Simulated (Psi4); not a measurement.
# CH3LiS (SMILES [Li][S]C): MP3/aug-cc-pCVDZ (fitted SCF)

What is the energy change on altering one bond length of CH3LiS at MP3/aug-cc-pCVDZ (fitted SCF)? The job is set up through a Python script.

Program for the calculation: Psi4 1.11.

3 further runs of the same task are left out: 1 that didn't finish, 2 set aside as unsound or not needed.

## 1. The molecule

CH3LiS has 6 atoms, charge 0, and is taken as a singlet. SMILES: `[Li][S]C`. The shape is that of a PBE0-D4/def2-TZVP optimisation.

Bond lengths: Li1–S2 2.134 Å, S2–C3 1.823 Å, C3–H4 1.092 Å, C3–H5 1.091 Å, C3–H6 1.092 Å. Angles: Li1–S2–C3 108.6°, S2–C3–H4 112.0°, S2–C3–H5 108.5°, S2–C3–H6 111.8°, H4–C3–H5 107.8°, H4–C3–H6 108.8°, H5–C3–H6 107.8°.

## 2. A single-point energy at MP3/aug-cc-pCVDZ (fitted SCF)

The input, ch3lis.py:

```python
import psi4

psi4.set_memory('1600 MB')
psi4.set_num_threads(1)
psi4.core.set_output_file('output.dat', False)

m = psi4.geometry("""
Li
S 1 2.133753
C 2 1.822555 1 108.61874
H 3 1.091583 2 112.04545 1 57.61237
H 3 1.091053 4 107.76381 2 -119.25556
H 3 1.091601 5 107.83263 4 117.29667
no_reorient
no_com
""")

options = {'scf_type': 'df', 'freeze_core': True, 'mp_type': 'conv'}
psi4.set_options(options)

E, wfn = psi4.energy('mp3/aug-cc-pCVDZ', return_wfn=True)
print(f'mp3/aug-cc-pCVDZ energy: {E:.10f} Eh')
for k, v in sorted(psi4.core.scalar_variables().items()):
    print(f'{k:45s} {v:18.10f}')
```

Run with:

```console
python ch3lis.py
```

output.dat:

```text
[...]
  Running in c1 symmetry.
[...]
  Nuclear repulsion =   64.113165635864732
[...]
  Multiplicity = 1
[...]
  Nalpha       = 14
  Nbeta        = 14
[...]
    Number of basis functions: 117
[...]
   @DF-RHF iter   1:  -444.52918480087123   -6.09727e-01   3.57964e-03 ADIIS/DIIS
[...]
   @DF-RHF iter  12:  -444.62934122606396   -5.40012e-12   3.11033e-09 DIIS
[...]
    Orbital Energies [Eh]
    ---------------------
    Doubly Occupied:
       1A    -91.858060     2A    -11.221138     3A     -8.860464
       4A     -6.542521     5A     -6.540897     6A     -6.540255
       7A     -2.472223     8A     -0.963695     9A     -0.773345
      10A     -0.541656    11A     -0.541058    12A     -0.427749
      13A     -0.307232    14A     -0.283329
[...]
  @DF-RHF Final Energy:  -444.62934122606396
   => Energetics <=
    Nuclear Repulsion Energy =             64.1131656358647319
    One-Electron Energy =                -741.7377681249114403
    Two-Electron Energy =                 232.9952612629828366
    Total Energy =                       -444.6293412260639570
[...]
 Multipole Moments:
 ------------------------------------------------------------------------------------
     Multipole            Electronic (a.u.)      Nuclear  (a.u.)        Total (a.u.)
 ------------------------------------------------------------------------------------
 L = 1.  Multiply by 2.5417464519 to convert [e a0] to [Debye]
 Dipole X            :         -0.0005422            0.0009950            0.0004528
 Dipole Y            :          4.5759484           -4.9298817           -0.3539333
 Dipole Z            :         -6.9846994            4.2864213           -2.6982781
 Magnitude           :                                                    2.7213919
[...]
	SCS-MP2 Total Energy (a.u.)        :  -444.93693240471958
	SOS-MP2 Total Energy (a.u.)        :  -444.93593972068788
[...]
	SOS-PI-MP2 Total Energy (a.u.)     :  -444.95952422027437
[...]
	MP2 Total Energy (a.u.)            :  -444.93891777278304
[...]
	SCS-MP3 Total Energy (a.u.)        :  -444.94367244765800
[...]
	MP3 Total Energy (a.u.)            :  -444.96587794453666
[...]
```

Run time: 13 s. Hardware: 1 thread of Intel Xeon 6975P-C (Granite Rapids), shared host; peak memory 1.5 GiB.

## 3. The distorted shape

The input, ch3lis.xyz:

```xyz
6
CH3LiS
Li    -0.623823    -2.478923     1.012610
S     -1.216123    -0.866523    -0.253190
C      0.207600     0.544000    -0.201600
H      1.180800     0.155200    -0.507000
H     -0.067000     1.338000    -0.897700
H      0.301800     0.987700     0.791300
```

The input, run.py:

```python
import psi4

psi4.set_memory(1600000000)
psi4.set_num_threads(1)
psi4.set_output_file('output.dat', False)

with open('ch3lis.xyz') as f:
    atoms = ''.join(f.readlines()[2:])
molecule = psi4.geometry('0 1\n' + atoms + 'no_reorient\nno_com')

psi4.set_options({
    'scf_type': 'df',
    'freeze_core': True,
    'mp_type': 'conv',
})

energy_value = psi4.energy("mp3/aug-cc-pCVDZ", molecule=molecule)
print(f'total energy {energy_value:.8f} hartree = {energy_value * 27.211386:.5f} eV')
for k, v in sorted(psi4.core.scalar_variables().items()):
    print(f'{k:45s} {v:18.10f}')
```

Run with:

```console
python run.py
```

output.dat:

```text
[...]
  Running in c1 symmetry.
[...]
  Nuclear repulsion =   60.731854902037256
[...]
  Multiplicity = 1
[...]
  Nalpha       = 14
  Nbeta        = 14
[...]
    Number of basis functions: 117
[...]
   @DF-RHF iter   1:  -444.53050398992406   -8.30438e-01   3.40845e-03 ADIIS/DIIS
[...]
   @DF-RHF iter  12:  -444.62074364725248   -6.30962e-12   3.81134e-09 DIIS
[...]
    Orbital Energies [Eh]
    ---------------------
    Doubly Occupied:
       1A    -91.867637     2A    -11.236350     3A     -8.867382
       4A     -6.549007     5A     -6.547724     6A     -6.547073
       7A     -2.472735     8A     -0.935185     9A     -0.783137
      10A     -0.539038    11A     -0.537392    12A     -0.401011
      13A     -0.313071    14A     -0.288456
[...]
  @DF-RHF Final Energy:  -444.62074364725248
   => Energetics <=
    Nuclear Repulsion Energy =             60.7318549020372558
    One-Electron Energy =                -734.9348003026924516
    Two-Electron Energy =                 229.5822017534026998
    Total Energy =                       -444.6207436472524250
[...]
 Multipole Moments:
 ------------------------------------------------------------------------------------
     Multipole            Electronic (a.u.)      Nuclear  (a.u.)        Total (a.u.)
 ------------------------------------------------------------------------------------
 L = 1.  Multiply by 2.5417464519 to convert [e a0] to [Debye]
 Dipole X            :         36.3348771          -35.2778552            1.0570219
 Dipole Y            :         27.5532992          -29.3970275           -1.8437283
 Dipole Z            :          7.0334645           -5.3596601            1.6738044
 Magnitude           :                                                    2.7052265
[...]
	SCS-MP2 Total Energy (a.u.)        :  -444.93059491179002
	SOS-MP2 Total Energy (a.u.)        :  -444.92995526744483
[...]
	SOS-PI-MP2 Total Energy (a.u.)     :  -444.95374077669038
[...]
	MP2 Total Energy (a.u.)            :  -444.93187420048037
[...]
	SCS-MP3 Total Energy (a.u.)        :  -444.93748645509322
[...]
	MP3 Total Energy (a.u.)            :  -444.95944037369316
[...]
```

Wall time 14 s (1 thread of Intel Xeon 6975P-C (Granite Rapids), shared host); peak memory 1.5 GiB.

## 4. Outcome

At MP3/aug-cc-pCVDZ (fitted SCF), 7 core orbitals frozen:

| quantity | value |
| --- | --- |
| first shape: total energy | -444.96588 Eh |
| first shape: HOMO energy (Hartree–Fock orbitals) | -7.71 eV |
| first shape: LUMO energy (Hartree–Fock orbitals) | -0.35 eV |
| first shape: HOMO–LUMO gap (Hartree–Fock orbitals) | 7.36 eV |
| first shape: correlation energy (7 core orbitals frozen) | -336.5 mEh |
| distorted shape: total energy | -444.95944 Eh |
| distorted shape: HOMO energy (Hartree–Fock orbitals) | -7.85 eV |
| distorted shape: LUMO energy (Hartree–Fock orbitals) | -0.34 eV |
| distorted shape: HOMO–LUMO gap (Hartree–Fock orbitals) | 7.51 eV |
| distorted shape: correlation energy (7 core orbitals frozen) | -338.7 mEh |
| energy change with the S2–C3 bond stretched from 1.823 to 2.005 Å | 0.175 eV |

**Reading.** With the S2–C3 bond stretched from 1.823 to 2.005 Å the energy rises by 0.18 eV (4.0 kcal/mol). The first shape isn't relaxed at this level, so the change isn't measured from a minimum.
